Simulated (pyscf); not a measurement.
Single points on ωB97X-D3(BJ)/def2-SVP structures (PySCF, gas phase). Correlated levels are frozen-core, on RHF or UHF. ΔMP2 is the change of the MP2 total energy from the triple- to the quadruple-zeta basis.

### Question
How much does it cost (ΔH, 298 K, CCSD(T)/def2-TZVPP + ΔMP2(QZVPP)) to split `[CH3][O][SnH]=[O]` at its O–Sn bond into H₃C–O• + [O=SnH]•?

### Answer
O–Sn to H₃C–O• + [O=SnH]•: 3.12 eV. The radicals are drawn with the spin at the cut bond; how far it spreads was not checked. H₃C–O• lies 0.30 eV over its isomer •H₂C–OH (electronic energy, ωB97M-D3(BJ)/def2-TZVP). The CCSD(T) − MP2 part came from the unnamed code, without density fitting, on the same reference. The frozen core leaves the outer d or s,p core shells of the metals and heavy elements correlated in the MP2 and CC values, and def2-TZVPP describes them poorly, which can shift differences by a few kcal/mol. Elements past Kr carry the def2 core potentials, without spin-orbit coupling.
